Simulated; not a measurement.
A run for the program: R-CCSD(T)/aug-cc-pVDZ on CH4 (SMILES C) with ghost functions, monomers drawn apart or pushed together.

Input:
```yaml
crystal:
  periodic: [false, false, false]
  atoms:
    - {symbol: C, position_ang: [0.01762363, 0.15924781, 0.17468270]}
    - {symbol: H, position_ang: [0.11246673, 0.26709414, -0.90488551]}
    - {symbol: H, position_ang: [-0.89601535, -0.38639794, 0.40612942]}
    - {symbol: H, position_ang: [0.87463858, -0.38907786, 0.56258783]}
    - {symbol: H, position_ang: [-0.02230556, 1.14428219, 0.63701222]}
basis:
  gaussian:
    orbitals: aug-cc-pVDZ
    ghost_atoms:
      - {symbol: C, position_ang: [0.41011947, -1.37352083, 5.10358245]}
      - {symbol: C, position_ang: [0.47945700, 0.14546649, 5.23538161]}
      - {symbol: C, position_ang: [-0.89846063, 0.80172243, 5.22402821]}
      - {symbol: H, position_ang: [1.40491687, -1.82324854, 5.11032544]}
      - {symbol: H, position_ang: [-0.15991486, -1.81262326, 5.92621144]}
      - {symbol: H, position_ang: [-0.08065831, -1.66309049, 4.17151749]}
      - {symbol: H, position_ang: [1.08334929, 0.55395152, 4.42027703]}
      - {symbol: H, position_ang: [1.00032442, 0.40750695, 6.16117578]}
      - {symbol: H, position_ang: [-0.82729584, 1.88719924, 5.31676794]}
      - {symbol: H, position_ang: [-1.42924753, 0.58031871, 4.29522369]}
      - {symbol: H, position_ang: [-1.51349120, 0.43608504, 6.05017747]}
magnetization: {spin_polarized: false}
correlation: {method: ccsd_t, electrons: outside_noble_gas}
scf: {lower_state_search: off}
```

The head of its log:

```
WARN dft: RAYON_NUM_THREADS=1 ignored (pool sized by the plan → 1); use --threads N
Functional definition: HF
these checks for a lower state are left out or cut short: stability, starts, cluster_reference, orbital_swaps, neighbouring_geometries, increment
integrals: 0.81 GiB planned
1617 factors; integrals over basis functions are off by at most 1.2e-3 eV
mean field: 0.47 GiB planned
mean field evaluation 1: about -1092.4792 eV, gradient 2.4e1 eV
mean field evaluation 2: about -1092.4791 eV, gradient 2.4e1 eV
mean field evaluation 4: about -1093.8774 eV, gradient 1.5e0 eV
mean field evaluation 8: about -1093.8890 eV, gradient 1.9e-4 eV
mean field -1093.88902182 eV, -40.1996800872 hartree, gradient 8.7e-7 eV, S^2 0.000000; 0 other end points of the search recorded, 0 dependent functions left out
1 core orbitals not correlated
reference -1093.88902182 eV, -40.1996800872 hartree; 4, 4 occupied and 195, 195 virtual orbitals, 1617 factors
```

### Question
What total energy does the run end on?

### Answer
-40.3956 hartree (reference determinant -40.1997, T1 diagnostic 0.007).
